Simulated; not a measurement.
# Two structures, one formula

The two ends of one reaction step of C3H7N, closed shell (PBE0-D4/def2-TZVP).

A:

H1  (1.721, -1.251, 0.650)
C2  (1.249, -0.276, 0.551)
C3  (-0.094, -0.415, -0.096)
C4  (-0.860, 0.861, -0.295)
N5  (-0.499, -1.569, -0.430)
H6  (1.153, 0.184, 1.540)
H7  (1.894, 0.382, -0.040)
H8  (-1.827, 0.680, -0.768)
H9  (-1.025, 1.362, 0.663)
H10  (-0.289, 1.556, -0.918)
H11  (-1.424, -1.515, -0.857)
(Å)

B:

```csv
atom,x (Å),y (Å),z (Å)
H1,0.1933,-2.1266,0.4120
C2,1.3874,0.1601,0.4812
C3,0.1619,-0.1287,0.0344
C4,-0.7874,0.9186,-0.4503
N5,-0.3238,-1.4229,-0.0907
H6,2.0640,-0.6119,0.8303
H7,1.7455,1.1796,0.4821
H8,-1.0578,0.7381,-1.4948
H9,-1.7144,0.9035,0.1336
H10,-0.3495,1.9117,-0.3674
H11,-1.3192,-1.5217,0.0297
```

Basis: def2-TZVPP; cores frozen in the correlated methods. B3LYP uses VWN-RPA correlation.

Which structure is lower at CCSD(T), and by how much? (To be estimated.)

The calculation gives: A, by 0.200 eV (electronic energy, against the other). By their contacts, A is C₃H₇N (CC(C)=N) and B is C₃H₇N (C=C(C)N).

All methods give the same order:

```json
{"method": "SPW92", "E(B) − E(A) (eV)": "0.005"}
{"method": "PBE-D4", "E(B) − E(A) (eV)": "0.120"}
{"method": "BLYP-D4", "E(B) − E(A) (eV)": "0.141"}
{"method": "r2SCAN-D4", "E(B) − E(A) (eV)": "0.121"}
{"method": "B97M-V", "E(B) − E(A) (eV)": "0.169"}
{"method": "PBE0-D4", "E(B) − E(A) (eV)": "0.114"}
{"method": "B3LYP-D4", "E(B) − E(A) (eV)": "0.128"}
{"method": "r2SCAN0-D4", "E(B) − E(A) (eV)": "0.110"}
{"method": "BHLYP-D4", "E(B) − E(A) (eV)": "0.129"}
{"method": "CAM-B3LYP-D4", "E(B) − E(A) (eV)": "0.127"}
{"method": "wB97X-V", "E(B) − E(A) (eV)": "0.181"}
{"method": "wB97M-V", "E(B) − E(A) (eV)": "0.149"}
{"method": "B2PLYP", "E(B) − E(A) (eV)": "0.155"}
{"method": "PBE-QIDH", "E(B) − E(A) (eV)": "0.136"}
{"method": "RPA on PBE", "E(B) − E(A) (eV)": "0.245"}
{"method": "HF", "E(B) − E(A) (eV)": "0.199"}
{"method": "MP2", "E(B) − E(A) (eV)": "0.163"}
{"method": "CCSD", "E(B) − E(A) (eV)": "0.198"}
{"method": "CCSD(T)", "E(B) − E(A) (eV)": "0.200"}
```

T1 diagnostic: at most 0.012.

For scale, one of the runs: CCSD(T)/def2-TZVPP, 222 basis functions, launched by `dft run in.yaml --threads 4 --pin off --events-out ev --progress --plain --max-ram 9574MiB`. The run took 43 s on 4 CPU threads of a Oxide Virtual Turin-like (shared host), with 3.7 GiB of host memory at its peak.
